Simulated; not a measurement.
System: C2H6AlCl, charge 0, multiplicity 1. SMILES: [CH3][Al]([CH3])[Cl]
Geometry from a B3LYP-D3(BJ)/def2-TZVP optimisation:
```xyz
10

C      1.5824    -1.4223     0.3588
Al    -0.0440    -0.3748     0.1496
C     -1.8580    -0.9283     0.5844
Cl     0.1857     1.5840    -0.6352
H      1.3887    -2.4255     0.7439
H      2.1059    -1.5198    -0.5964
H      2.2761    -0.9252     1.0428
H     -2.3000    -0.2565     1.3256
H     -1.9032    -1.9452     0.9793
H     -2.4995    -0.8787    -0.3000
```
Charge 0, spin multiplicity 1.


Quantity: enthalpy of formation at 298 K (from the atomisation energy, B3LYP-D3(BJ)/def2-TZVP harmonic zero-point and thermal terms from the program, and the atoms' enthalpies of formation in the G2/97 table; no spin-orbit terms, and no core term in the frozen-core levels), in kcal/mol. Correlated levels leave the core frozen unless marked. UHF or UKS for open shells. No spin-orbit coupling. No relativistic terms. The coupled-cluster limit lacks core correlation, which all-electron functionals hold. Basis-set limits of correlation are two-point, X^-3; Hartree-Fock from the larger set. The bracket is a focal-point correction in the basis named.

| level | program | enthalpy of formation at 298 K (kcal/mol) |
|---|---|---|
| PBE-D3(BJ)/def2-TZVPD | unnamed code + dftd3 | -66.4 |
| r2SCAN/def2-TZVPD | unnamed code | -63.2 |
| PBE0/STO-3G | unnamed code | -308.2 |
| r2SCANh/def2-TZVPD | unnamed code | -60.1 |
| CAM-B3LYP-D4/def2-TZVPD | unnamed code + dftd4 | -60.7 |
| wB97X/def2-TZVPD | unnamed code | -60.3 |
| MP2/cc-pV(T+d)Z | unnamed code | -50.4 |
| SCS-MP2/aug-cc-pV(Q+d)Z | unnamed code | -63.1 |
| CCSD/6-31G | unnamed code | 73.4 |
| CCSD/cc-pV(T+d)Z | unnamed code | -32.0 |
| CCSD(T)/aug-cc-pV(T+d)Z | unnamed code | -45.9 |
| CCSD(T)/cc-pV(T+d)Z | unnamed code | -41.5 |
| RI-MP2/CBS(cc-pV(T+d)Z,cc-pV(Q+d)Z)+[CCSD(T)-MP2]/cc-pV(D+d)Z | unnamed code | -62.3 |
| RI-MP2/CBS(aug-cc-pV(T+d)Z,aug-cc-pV(Q+d)Z)+[CCSD(T)-MP2]/aug-cc-pV(Q+d)Z | unnamed code | -62.4 |
| CCSD(T)/CBS(aug-cc-pV(T+d)Z,aug-cc-pV(Q+d)Z) | unnamed code | -62.3 |
